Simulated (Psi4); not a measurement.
# C2F2 (SMILES FC#CF): r2SCAN/cc-pVTZ (sweep point 5)

Aim: the vertical ionisation energy of C2F2 at r2SCAN/cc-pVTZ (sweep point 5), from 2 runs. 

The results are computed with Psi4 1.11.

4 further runs of the same task are left out: 4 set aside as unsound or not needed.

**1. The structure to begin with**

The species is C2F2 (4 atoms), meant as a singlet with charge 0. SMILES: `FC#CF`. The coordinates come from a PBE0-D4/def2-TZVP relaxation.

Bond lengths: F1–C2 1.277 Å, C2–C3 1.184 Å, C3–F4 1.277 Å. Angles: F1–C2–C3 180.0°, C2–C3–F4 180.0°.

**2. The energy at r2SCAN/cc-pVTZ (sweep point 5)**

c2f2.py

```python
import psi4

psi4.set_memory(1600000000)
psi4.set_num_threads(1)
psi4.set_output_file('c2f2.out', False)

geom = psi4.geometry("""
F     -0.25775864     0.24188494     3.50128456
C     -0.06368377     0.05706973     1.10208828
C      0.11602918    -0.11413946    -1.12136348
F      0.31010406    -0.29895467    -3.52055977
units bohr
symmetry c1
""")

psi4.set_options({
    'basis': 'cc-pVTZ',
    'puream': True,
    'scf_type': 'pk',
    'dft_radial_points': 75,
    'dft_spherical_points': 302,
})

energy_value = psi4.energy('R2SCAN')
print(f'total energy {energy_value:.8f} hartree = {energy_value * 27.211386:.5f} eV')
for k, v in sorted(psi4.core.scalar_variables().items()):
    print(f'{k:45s} {v:18.10f}')
```

The run is started by

```console
$ python c2f2.py
```

c2f2.out, cut to the lines that bear on the results:

```text
[...]
  Running in c1 symmetry.
[...]
  Nuclear repulsion =   95.510997052494545
[...]
  Multiplicity = 1
[...]
  Nalpha       = 15
  Nbeta        = 15
[...]
    Number of basis functions: 120
[...]
   @RKS iter   1:  -275.56470865028359   -5.44193e-02   5.05949e-03 ADIIS/DIIS
[...]
   @RKS iter   7:  -275.72506364164565   -8.72655e-08   4.89866e-07 DIIS
[...]
    Orbital Energies [Eh]
    ---------------------
    Doubly Occupied:
       1A    -24.572020     2A    -24.572020     3A    -10.133657
       4A    -10.131042     5A     -1.262083     6A     -1.260840
       7A     -0.753668     8A     -0.611603     9A     -0.580106
      10A     -0.490885    11A     -0.490885    12A     -0.468753
      13A     -0.468753    14A     -0.256706    15A     -0.256706
[...]
  @RKS Final Energy:  -275.72506364164565
   => Energetics <=
    Nuclear Repulsion Energy =             95.5109970524945453
    One-Electron Energy =                -569.4017464512495508
    Two-Electron Energy =                 229.7575824789685157
    DFT Exchange-Correlation Energy =     -31.5918967218591327
    Empirical Dispersion Energy =           0.0000000000000000
    VV10 Nonlocal Energy =                  0.0000000000000000
    Total Energy =                       -275.7250636416456473
[...]
 Multipole Moments:
 ------------------------------------------------------------------------------------
     Multipole            Electronic (a.u.)      Nuclear  (a.u.)        Total (a.u.)
 ------------------------------------------------------------------------------------
 L = 1.  Multiply by 2.5417464519 to convert [e a0] to [Debye]
 Dipole X            :          0.0000000           -0.0000000            0.0000000
 Dipole Y            :          0.0000000           -0.0000000            0.0000000
 Dipole Z            :         -0.0000001            0.0000000           -0.0000001
 Magnitude           :                                                    0.0000001
[...]
```

The script printed:

```text
total energy -275.72506364 hartree = -7502.86114 eV
CURRENT ENERGY                                   -275.7250636416
CURRENT REFERENCE ENERGY                         -275.7250636416
DD SOLVATION ENERGY                                 0.0000000000
DFT FUNCTIONAL TOTAL ENERGY                      -275.7250636416
DFT TOTAL ENERGY                                 -275.7250636416
DFT VV10 ENERGY                                     0.0000000000
DFT XC ENERGY                                     -31.5918967219
GRID ELECTRONS ALPHA                               14.9999972242
GRID ELECTRONS BETA                                14.9999972242
GRID ELECTRONS TOTAL                               29.9999944484
NUCLEAR REPULSION ENERGY                           95.5109970525
ONE-ELECTRON ENERGY                              -569.4017464512
PCM POLARIZATION ENERGY                             0.0000000000
PE ENERGY                                           0.0000000000
SCF ITERATION ENERGY                             -275.7250636416
SCF ITERATIONS                                      7.0000000000
SCF TOTAL ENERGY                                 -275.7250636416
TWO-ELECTRON ENERGY                               229.7575824790
XC GRID RADIAL POINTS                              75.0000000000
XC GRID SPHERICAL POINTS                          302.0000000000
XC GRID TOTAL POINTS                            86634.0000000000
```

It took 11 s on 1 thread of Intel Xeon Platinum 8375C at 2.90GHz (Ice Lake), shared host; peak memory 0.74 GiB.

**3. The doublet cation, same level**

c2f2.py

```python
import psi4

psi4.set_memory('1600 MB')
psi4.set_num_threads(1)
psi4.core.set_output_file('psi4.out', False)

m = psi4.geometry("""
1 2
F     -0.25775864     0.24188494     3.50128456
C     -0.06368377     0.05706973     1.10208828
C      0.11602918    -0.11413946    -1.12136348
F      0.31010406    -0.29895467    -3.52055977
units bohr
symmetry c1
""")

psi4.set_options({
    'reference': 'uks',
    'puream': True,
    'scf_type': 'pk',
    'dft_radial_points': 75,
    'dft_spherical_points': 302,
    'maxiter': 150,
})

energy_value = psi4.energy('r2scan/cc-pVTZ')
print(f'r2scan/cc-pVTZ energy: {energy_value:.10f} Eh')
```

The run is started by

```console
$ python c2f2.py
```

psi4.out, cut to the lines that bear on the results:

```text
[...]
  Running in c1 symmetry.
[...]
  Nuclear repulsion =   95.510997052494545
[...]
  Multiplicity = 2
[...]
  Nalpha       = 15
  Nbeta        = 14
[...]
    Number of basis functions: 120
[...]
   @UKS iter   1:  -275.21835058559492    2.91939e-01   4.12560e-03 DIIS/ADIIS
[...]
   @UKS iter   8:  -275.32462707555430   -1.43419e-07   7.42246e-07 DIIS
[...]
   @S^2 Observed:                7.527851918E-01
[...]
    Orbital Energies [Eh]
    ---------------------
    Alpha Occupied:
       1A    -24.896733     2A    -24.896733     3A    -10.513119
       4A    -10.510490     5A     -1.572390     6A     -1.570724
       7A     -1.134068     8A     -0.915623     9A     -0.890113
      10A     -0.817081    11A     -0.795128    12A     -0.779783
      13A     -0.764650    14A     -0.622477    15A     -0.587426
    Alpha Virtual:
      16A     -0.316953    17A     -0.294200    18A     -0.259897
      19A     -0.223192    20A      0.029187    21A      0.032690
      22A      0.043483    23A      0.069468    24A      0.142786
      25A      0.151957    26A      0.188713    27A      0.234598
[...]
  @UKS Final Energy:  -275.32462707555430
   => Energetics <=
    Nuclear Repulsion Energy =             95.5109970524945453
    One-Electron Energy =                -559.7290862217880658
    Two-Electron Energy =                 220.0934994646650011
    DFT Exchange-Correlation Energy =     -31.2000373709257879
    Empirical Dispersion Energy =           0.0000000000000000
    VV10 Nonlocal Energy =                  0.0000000000000000
    Total Energy =                       -275.3246270755543037
[...]
 Multipole Moments:
 ------------------------------------------------------------------------------------
     Multipole            Electronic (a.u.)      Nuclear  (a.u.)        Total (a.u.)
 ------------------------------------------------------------------------------------
 L = 1.  Multiply by 2.5417464519 to convert [e a0] to [Debye]
 Dipole X            :          0.0000000           -0.0000000           -0.0000000
 Dipole Y            :         -0.0000000           -0.0000000           -0.0000000
 Dipole Z            :         -0.0000001            0.0000000           -0.0000001
 Magnitude           :                                                    0.0000001
[...]
```

The script printed:

```text
r2scan/cc-pVTZ energy: -275.3246270756 Eh
```

It took 16 s on 1 thread of Intel Xeon Platinum 8375C at 2.90GHz (Ice Lake), shared host; peak memory 0.73 GiB.

**4. Outcome**

Level: r2SCAN/cc-pVTZ (sweep point 5).

```
                                          quantity          value
                        singlet C2F2: total energy  -275.72506 Eh
                       singlet C2F2: dipole moment         0.00 D
                         singlet C2F2: HOMO energy       -6.99 eV
                         singlet C2F2: LUMO energy        0.15 eV
                       singlet C2F2: HOMO–LUMO gap        7.13 eV
                      doublet cation: total energy  -275.32463 Eh
doublet cation: HOMO energy (highest over α and β)      -15.74 eV
 doublet cation: LUMO energy (lowest over α and β)      -14.71 eV
                              doublet cation: ⟨S²⟩          0.753
vertical ionisation energy (to the doublet cation)      10.896 eV
```

**Reading.** The vertical ionisation energy comes to 10.90 eV (1051 kJ/mol). The negative HOMO energy of the first species, 6.99 eV, lies 3.91 eV below that difference.
